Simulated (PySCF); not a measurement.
Work out the structure from these simulated measurements.

Formula: C5H11Cl.

| Property | Result |
| --- | --- |
| Dipole | 2.06 D [CAM-B3LYP/def2-SVPD] |
| UV, first state | lowest singlet excitation: 7.47 eV (166 nm, f = 0.005) [TDDFT CAM-B3LYP/def2-SVPD] |
| UV, strongest line | among the 8 lowest singlet transitions: S8 at 9.10 eV (136 nm, f = 0.046) [TDDFT CAM-B3LYP/def2-SVPD] |
| Rotational structure | rotational constants A, B, C: 4.441, 1.740, 1.739 GHz [GFN2-xTB] |
| 13C NMR | chemical shifts (computed TMS as zero) by class: 62.8 (1 C), 35.5 (1 C), 28.5 (3 C) ppm [GIAO PBE0/pcSseg-1] |
| 1H NMR | chemical shifts (computed TMS as zero) by class: 3.34 (2 H), 1.02 (9 H) ppm [GIAO PBE0/pcSseg-1] |

Gas-phase values; electronic properties from PySCF, density fitting. Levels stand in brackets. Geometry: GFN2-xTB; no solvent, vibrations or thermal averaging. NMR values are class means; diastereotopic atoms form classes of their own.

Question: What is the compound? Reason from the data.

Answer: Numbering: `[CH3:1][C:2]([CH3:3])([CH3:4])[CH2:5][Cl:6]`. Its formula, C5H11Cl, gives 0 degrees of unsaturation, so no ring and no π bond. 5 carbons fall into 3 classes; from least to most shielded: sp3 C–Cl carbon [C5] (62.8 ppm), quaternary sp3 carbon [C2] (35.5 ppm), methyl carbon [C1/C3/C4] (28.5 ppm, 3 C, up to 2.5 ppm apart in this geometry). Hydrogen classes from least to most shielded: 2 H on an sp3 C–Cl carbon, C5 (3.34 ppm), 9 H on 3 methyl carbons, C1/C3/C4 (1.02 ppm, a mean of values up to 1.2 ppm apart in this geometry). The optimised geometry has point group Cs and is an asymmetric top. Structure: 1-chloro-2,2-dimethylpropane (`CC(C)(C)CCl`). Computed isomers that give other values at the same levels: `CCC(C)(C)Cl` (13C chemical shifts (computed TMS as zero) by class: 73.3 (1 C), 42.1 (1 C), 34.7 (2 C), 11.4 (1 C) ppm); `CCC(Cl)CC` (rotational constant A: 3.958 GHz; this holds for the one conformer computed); `CC[C@H](C)CCl` (13C chemical shifts (computed TMS as zero) by class: 55.0 (1 C), 43.6 (1 C), 32.2 (1 C), 22.1 (1 C), 14.6 (1 C) ppm). The assignments are read from this structure; whether some other isomer fits the data as well wasn't checked.

Conformer computed: `[CH3:1][C:2]([CH3:3])([CH3:4])[CH2:5][Cl:6]`: C1–C2–C5–Cl6 180°.

Wall time of the runs with 17 atoms in the input: PBE0/pcSseg-1 NMR shielding (3 runs), 18 to 31 s each; TDDFT CAM-B3LYP/def2-SVPD, 39 s; TDDFT B3LYP/def2-SVPD, 52 s. They ran on one thread of Intel Xeon Platinum 8488C (where recorded). The times give a sense of scale, and aren't a controlled comparison. Some hosts were shared with other jobs, which can slow a run.
